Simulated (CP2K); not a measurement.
**C2H3NO (SMILES [H]/N=C\C=O): levels of theory compared**

Aim: a comparison of 3 runs (DFTB2-UFF, PM3, GFN0-xTB) of C2H3NO. 

Program for the calculation: CP2K 2026.2.

5 further runs of the same task are left out: 2 that didn't finish, 3 set aside as unsound or not needed.

### 1 Starting point

The species is C2H3NO (7 atoms), meant as a singlet with charge 0. SMILES: `[H]/N=C\C=O`. Geometry: relaxed at GFN2-xTB. This is one conformer, not always the lowest.

Bond lengths: N1–C2 1.255 Å, C2–C3 1.499 Å, C3–O4 1.201 Å, N1–H5 1.024 Å, C2–H6 1.085 Å, C3–H7 1.106 Å. Angles: N1–C2–C3 123.9°, C2–C3–O4 122.5°, N1–C2–H6 118.6°, C3–C2–H6 117.5°, C2–N1–H5 113.3°, C2–C3–H7 115.4°, O4–C3–H7 122.1°.

### 2 Energy and gradient at DFTB2-UFF (run 1)

Input file qs.inp:

```
&GLOBAL
    PROJECT qs
    RUN_TYPE ENERGY_FORCE
    PRINT_LEVEL MEDIUM
&END

&FORCE_EVAL
    METHOD QUICKSTEP
    &DFT
        &QS
            METHOD DFTB
            EPS_DEFAULT 1.0E-10
            &DFTB
                SELF_CONSISTENT T
                DISPERSION T
                &PARAMETER
                    PARAM_FILE_PATH DFTB/scc
                    PARAM_FILE_NAME scc_parameter
                    UFF_FORCE_FIELD uff_table
                &END
            &END
        &END
        &POISSON
            PERIODIC NONE
            POISSON_SOLVER ANALYTIC
        &END
        &SCF
            SCF_GUESS ATOMIC
            EPS_SCF 1.0E-06
            MAX_SCF 80
            ADDED_MOS 4
            &DIAGONALIZATION
                ALGORITHM STANDARD
            &END
            &MIXING
                METHOD DIRECT_P_MIXING
                ALPHA 0.4
            &END
            &SMEAR ON
                METHOD FERMI_DIRAC
                ELECTRONIC_TEMPERATURE [K] 300
            &END
        &END
        &PRINT
            &MOMENTS
                PERIODIC F
                REFERENCE COM
                MAX_MOMENT 1
            &END
            &MO ON
                ENERGIES T
                OCCUPATION_NUMBERS T
                NDIGITS 6
                &EACH
                    QS_SCF 0
                &END
                ADD_LAST NUMERIC
            &END
            &HIRSHFELD OFF
            &END
        &END
    &END
    &SUBSYS
        &CELL
            ABC 18.4 18.4 18.6
            PERIODIC NONE
        &END
        &COORD
            N     -0.987820     1.082360    -0.374480
            C     -0.145650     0.536880     0.379420
            C      0.557310    -0.746600     0.056370
            O      0.361220    -1.351190    -0.963120
            H     -1.150570     0.564600    -1.242560
            H      0.094190     1.016060     1.322500
            H      1.271330    -1.102120     0.821870
        &END
        &TOPOLOGY
            &CENTER_COORDINATES
            &END
        &END
    &END
    &PRINT
        &FORCES ON
        &END
    &END
&END
```

Run with:

```
$ OMP_NUM_THREADS=1 cp2k.psmp qs.inp > qs.out
```

The program printed:

```text
CP2K| version string:                                       CP2K version 2026.2
[...]
 GLOBAL| Method name                                                        CP2K
[...]
 GLOBAL| Run type                                                   ENERGY_FORCE
[...]
                             - Atoms:                                          7
[...]
                             - Spherical basis functions:                     19
[...]
 Number of electrons:                                                         22
[...]
     1 P_Mix/Diag. 0.40E+00    0.0     1.20823012        -8.2130757289 -8.21E+00
[...]
    10 DIIS/Diag.  0.84E-06    0.0     0.00000061       -10.1836505239 -5.90E-13
  *** SCF run converged in    10 steps ***
[...]
  Fermi energy:                                                -0.14557485675656
[...]
 TB_DIPOLE| Moment [Debye]          0.56476582       0.32476044       1.29809654
 TB_DIPOLE| Derivative [a.u.]       0.00000000       0.00000000       0.00000000
[...]
 ENERGY| Total FORCE_EVAL ( QS ) energy [hartree]            -10.183650523864426
 FORCES| Atomic forces [hartree/bohr]
 FORCES|   Atom     x               y               z               |f|
 FORCES|      1 -1.88790475E-02  1.84775151E-02 -1.00778317E-02   2.82736572E-02
 FORCES|      2  9.81952192E-03 -9.55598639E-03  5.03527738E-03   1.45977363E-02
 FORCES|      3 -1.07532842E-02  1.68129326E-03 -1.58616952E-02   1.92367680E-02
 FORCES|      4  2.35684673E-04 -1.55782289E-03 -1.39894481E-03   2.10698980E-03
 FORCES|      5 -3.77672306E-03 -7.69554705E-03 -1.47555400E-02   1.70649067E-02
 FORCES|      6  7.95307653E-03  7.75560170E-03  2.22038801E-02   2.48276676E-02
 FORCES|      7  1.54007716E-02 -9.10505377E-03  1.48548541E-02   2.32540848E-02
 FORCES| Sum     1.21430643E-17  1.73472348E-17  4.51028104E-17
 FORCES| Total atomic force                                       4.98261384E-17
[...]
```

It took 1.2 s on 1 thread of Intel Xeon Platinum 8488C (Sapphire Rapids), shared host; peak memory 0.19 GiB.

### 3 Energy and gradient at PM3 (run 2)

Input file molecule.xyz:

```xyz
7

N     -0.987820     1.082360    -0.374480
C     -0.145650     0.536880     0.379420
C      0.557310    -0.746600     0.056370
O      0.361220    -1.351190    -0.963120
H     -1.150570     0.564600    -1.242560
H      0.094190     1.016060     1.322500
H      1.271330    -1.102120     0.821870
```

Input file gas.inp:

```
&GLOBAL
 PROJECT_NAME gas
 RUN_TYPE ENERGY_FORCE
 PRINT_LEVEL MEDIUM
&END GLOBAL
&FORCE_EVAL
 METHOD QUICKSTEP
 &DFT
  CHARGE 0
  MULTIPLICITY 1
  &QS
   METHOD PM3
   EPS_DEFAULT 1.0E-10
   &SE
    &COULOMB
     CUTOFF [angstrom] 50
     RC_RANGE [angstrom] 0
    &END COULOMB
    &EXCHANGE
     CUTOFF [angstrom] 50
     RC_RANGE [angstrom] 0
    &END EXCHANGE
   &END SE
  &END QS
  &POISSON
   PERIODIC NONE
   POISSON_SOLVER ANALYTIC
  &END POISSON
  &SCF
   SCF_GUESS ATOMIC
   EPS_SCF 1.0E-06
   MAX_SCF 150
   ADDED_MOS 4
   MAX_DIIS 8
   &DIAGONALIZATION
    ALGORITHM STANDARD
   &END DIAGONALIZATION
   &MIXING
    METHOD DIRECT_P_MIXING
    ALPHA 0.4
   &END MIXING
  &END SCF
  &PRINT
   &MOMENTS
    PERIODIC F
    REFERENCE COM
    MAX_MOMENT 1
   &END MOMENTS
   &MO ON
    ENERGIES T
    OCCUPATION_NUMBERS T
    NDIGITS 6
    &EACH
     QS_SCF 0
    &END EACH
    ADD_LAST NUMERIC
   &END MO
   &HIRSHFELD OFF
   &END HIRSHFELD
  &END PRINT
 &END DFT
 &SUBSYS
  &CELL
   ABC [angstrom] 10.4 10.4 10.6
   PERIODIC NONE
  &END CELL
  &TOPOLOGY
   COORD_FILE_NAME molecule.xyz
   COORD_FILE_FORMAT XYZ
   &CENTER_COORDINATES
   &END CENTER_COORDINATES
  &END TOPOLOGY
 &END SUBSYS
 &PRINT
  &FORCES ON
  &END FORCES
 &END PRINT
&END FORCE_EVAL
```

Run with:

```
$ OMP_NUM_THREADS=1 cp2k.psmp -i gas.inp -o gas.out
```

The program printed:

```text
CP2K| version string:                                       CP2K version 2026.2
[...]
 GLOBAL| Method name                                                        CP2K
[...]
 GLOBAL| Run type                                                   ENERGY_FORCE
[...]
                             - Atoms:                                          7
[...]
                             - Spherical basis functions:                     19
[...]
 Number of electrons:                                                         22
[...]
     1 P_Mix/Diag. 0.40E+00    0.0     0.73344773       -21.3559333400 -2.14E+01
[...]
    16 DIIS/Diag.  0.31E-06    0.0     0.00000090       -27.1289327746 -4.68E-08
  *** SCF run converged in    16 steps ***
  Core-core repulsion energy [eV]:                           1292.49656379192334
  Core Hamiltonian energy [eV]:                             -1169.81797551262594
  Two-electron integral energy [eV]:                        -1721.78878325511073
  Electronic energy [eV]:                                   -2030.71236714018119
  Total energy [eV]:                                         -738.21580334825808
  Atomic reference energy [eV]:                               737.71769638347337
  Heat of formation [kcal/mol]:                               -11.48662039690260
[...]
 SE_DIPOLE| Moment [Debye]         -1.03546172       0.16398188      -1.50914961
 SE_DIPOLE| Derivative [a.u.]       0.00000000       0.00000000       0.00000000
 ENERGY| Total FORCE_EVAL ( QS ) energy [hartree]            -27.128932774598397
 FORCES| Atomic forces [hartree/bohr]
 FORCES|   Atom     x               y               z               |f|
 FORCES|      1 -3.24832208E-02  4.77375653E-03 -4.82940232E-02   5.83974405E-02
 FORCES|      2  2.78007061E-02 -2.23790429E-02  1.98228303E-02   4.08245689E-02
 FORCES|      3  7.16160717E-03  6.40347801E-03  1.91189832E-02   2.13969312E-02
 FORCES|      4 -8.37885344E-04 -9.88974024E-03 -1.27900481E-02   1.61893281E-02
 FORCES|      5 -2.43659607E-03  1.79216041E-02  1.70332370E-02   2.48445578E-02
 FORCES|      6  1.72069758E-03  4.25222885E-03  7.88788719E-03   9.12474738E-03
 FORCES|      7 -9.25308677E-04 -1.08228428E-03 -2.77886634E-03   3.12244032E-03
 FORCES| Sum    -4.44089210E-16  3.12250226E-16 -2.22044605E-16
 FORCES| Total atomic force                                       5.86531531E-16
[...]
```

Run time: 1.2 s. Hardware: 1 thread of Intel Xeon Platinum 8488C (Sapphire Rapids), shared host; peak memory 0.19 GiB.

### 4 A single-point energy at GFN0-xTB (run 3)

molecule.xyz is that of step 3.

Input file calc.inp:

```
&GLOBAL
   PROJECT calc
   RUN_TYPE ENERGY
   PRINT_LEVEL MEDIUM
&END GLOBAL

&FORCE_EVAL
   METHOD QUICKSTEP
   &DFT
      CHARGE 0
      MULTIPLICITY 1
      &QS
         METHOD XTB
         EPS_DEFAULT 1.0E-10
         &XTB
            GFN_TYPE 0
            CHECK_ATOMIC_CHARGES F
         &END XTB
      &END QS
      &POISSON
         PERIODIC NONE
         POISSON_SOLVER ANALYTIC
      &END POISSON
      &SCF
         SCF_GUESS ATOMIC
         EPS_SCF 1.0E-07
         MAX_SCF 150
         ADDED_MOS 2
         &DIAGONALIZATION
            ALGORITHM STANDARD
         &END DIAGONALIZATION
         &MIXING
            METHOD DIRECT_P_MIXING
            ALPHA 0.4
         &END MIXING
         &SMEAR ON
            METHOD FERMI_DIRAC
            ELECTRONIC_TEMPERATURE [K] 300
         &END SMEAR
      &END SCF
      &PRINT
         &MOMENTS
            PERIODIC F
            REFERENCE COM
            MAX_MOMENT 1
         &END MOMENTS
         &MO ON
            ENERGIES T
            OCCUPATION_NUMBERS T
            NDIGITS 6
            &EACH
               QS_SCF 0
            &END EACH
            ADD_LAST NUMERIC
         &END MO
         &HIRSHFELD OFF
         &END HIRSHFELD
      &END PRINT
   &END DFT
   &SUBSYS
      ! box in angstrom
      &CELL
         ABC [angstrom] 12.4 12.4 12.6
         PERIODIC NONE
      &END CELL
      &TOPOLOGY
         COORD_FILE_NAME molecule.xyz
         COORD_FILE_FORMAT XYZ
         &CENTER_COORDINATES
         &END CENTER_COORDINATES
      &END TOPOLOGY
   &END SUBSYS
&END FORCE_EVAL
```

Run with:

```
$ OMP_NUM_THREADS=1 cp2k.psmp -i calc.inp -o calc.out
```

The program printed:

```text
CP2K| version string:                                       CP2K version 2026.2
[...]
 GLOBAL| Method name                                                        CP2K
[...]
 GLOBAL| Run type                                                         ENERGY
[...]
                             - Atoms:                                          7
[...]
                             - Spherical basis functions:                     22
[...]
 Number of electrons:                                                         22
[...]
  Fermi energy:                                                -0.35778459352535
[...]
 TB_DIPOLE| Moment [Debye]          1.58468572      -0.68014319       1.81597242
 TB_DIPOLE| Derivative [a.u.]       0.00000000       0.00000000       0.00000000
[...]
 ENERGY| Total FORCE_EVAL ( QS ) energy [hartree]            -12.048207196153097
[...]
```

Wall time 1.2 s (1 thread of Intel Xeon Platinum 8488C (Sapphire Rapids), shared host); peak memory 0.19 GiB.

### 5 The series

```
run      level  iteration cap                cell  energy (Eh)  dipole moment (D)  HOMO energy (eV)  LUMO energy (eV)  wall time
  1  DFTB2-UFF             80  (18.4, 18.4, 18.6)   -10.183651               1.45             -5.96             -3.07      1.2 s
  2        PM3            150  (10.4, 10.4, 10.6)   -27.128933               1.84            -10.28             -0.33      1.2 s
  3   GFN0-xTB            150  (12.4, 12.4, 12.6)   -12.048207               2.50            -10.89             -8.84      1.2 s
```

### 6 Results

| quantity | value |
| --- | --- |
| run 3: total energy | -12.04821 Eh |
| run 3: dipole moment (from atomic charges alone) | 2.50 D |
| run 3: HOMO energy | -10.89 eV |
| run 3: LUMO energy | -8.84 eV |
| run 3: HOMO–LUMO gap | 2.05 eV |
| run 3: dispersion energy | -3.41 kJ/mol |

The dipole moment (its size) runs from 1.45 D (DFTB2-UFF) to 2.50 D (GFN0-xTB). Some of these are taken from atomic charges alone. The HOMO–LUMO gap runs from 2.05 eV (GFN0-xTB) to 9.95 eV (PM3). Force-field and semi-empirical energies have zeros of their own, so their totals don't compare. All runs together took 3.6 s, the longest 1.2 s.
